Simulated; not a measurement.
Job for the program: R-CCSD(T)/aug-cc-pVDZ on C3H6 (SMILES C=CC) with ghost functions.

Input:
```yaml
crystal:
  periodic: [false, false, false]
  atoms:
    - {symbol: C, position_ang: [0.89516354, -1.01035035, 4.32115939]}
    - {symbol: C, position_ang: [0.50851041, 0.25721439, 4.38743214]}
    - {symbol: C, position_ang: [-0.86650011, 0.75581942, 4.07704621]}
    - {symbol: H, position_ang: [0.20902017, -1.79697302, 4.02706560]}
    - {symbol: H, position_ang: [1.90857027, -1.30833609, 4.55730526]}
    - {symbol: H, position_ang: [1.23330404, 1.01050764, 4.68562873]}
    - {symbol: H, position_ang: [-0.84360380, 1.48181507, 3.25952416]}
    - {symbol: H, position_ang: [-1.53106282, -0.05959775, 3.78921749]}
    - {symbol: H, position_ang: [-1.30181945, 1.26694024, 4.94048424]}
basis:
  gaussian:
    orbitals: aug-cc-pVDZ
    ghost_atoms:
      - {symbol: C, position_ang: [-0.15336261, 0.00769633, 0.50165237]}
      - {symbol: H, position_ang: [-1.19013570, -0.28098279, 0.67117917]}
      - {symbol: H, position_ang: [0.23125696, -0.51924718, -0.37070525]}
      - {symbol: H, position_ang: [-0.10186628, 1.08184932, 0.32642937]}
      - {symbol: H, position_ang: [0.44208083, -0.24752226, 1.37654743]}
magnetization: {spin_polarized: false}
correlation: {method: ccsd_t, electrons: outside_noble_gas}
scf: {lower_state_search: off}
```

It printed:

```
WARN dft: RAYON_NUM_THREADS=1 ignored (pool sized by the plan → 1); use --threads N
Functional definition: HF
these checks for a lower state are left out or cut short: stability, starts, cluster_reference, orbital_swaps, neighbouring_geometries, increment
integrals: 0.71 GiB planned
1675 factors; integrals over basis functions are off by at most 9.3e-4 eV
mean field: 0.50 GiB planned
mean field evaluation 1: about -3183.1348 eV, gradient 3.2e1 eV
mean field evaluation 2: about -3183.1349 eV, gradient 3.2e1 eV
mean field evaluation 4: about -3186.0676 eV, gradient 2.8e0 eV
mean field evaluation 8: about -3186.0993 eV, gradient 9.8e-5 eV
mean field -3186.09928881 eV, -117.0869892480 hartree, gradient 1.8e-6 eV, S^2 0.000000; 0 other end points of the search recorded, 0 dependent functions left out
3 core orbitals not correlated
reference -3186.09928881 eV, -117.0869892480 hartree; 9, 9 occupied and 170, 170 virtual orbitals, 1675 factors
second order -11.78627379 eV of doubles, -0.00000000 eV of singles
coupled cluster: 1.18 GiB planned
cycle   1  -12.49649661 eV  change   -7.1e-1 eV  update   7.3e-2
cycle   2  -12.84952110 eV  change   -3.5e-1 eV  update   2.4e-2
cycle   3  -12.90236196 eV  change   -5.3e-2 eV  update   9.1e-3
cycle   4  -12.90281961 eV  change   -4.6e-4 eV  update   2.9e-3
cycle   5  -12.90322345 eV  change   -4.0e-4 eV  update   8.2e-4
cycle   6  -12.90317936 eV  change    4.4e-5 eV  update   2.5e-4
cycle   7  -12.90317066 eV  change    8.7e-6 eV  update   6.9e-5
cycle   8  -12.90318558 eV  change   -1.5e-5 eV  update   2.8e-5
cycle   9  -12.90318162 eV  change    4.0e-6 eV  update   1.0e-5
perturbative correction -0.45593985 eV, -0.0167554804 hartree
Total energy: -3199.45841027 eV, -117.5779279068 hartree
Checks for a lower state left out: stability, starts, cluster_reference, orbital_swaps, neighbouring_geometries, increment
```

The calculation finished and met its thresholds.

Cost: about 80 core-seconds (a rough figure).
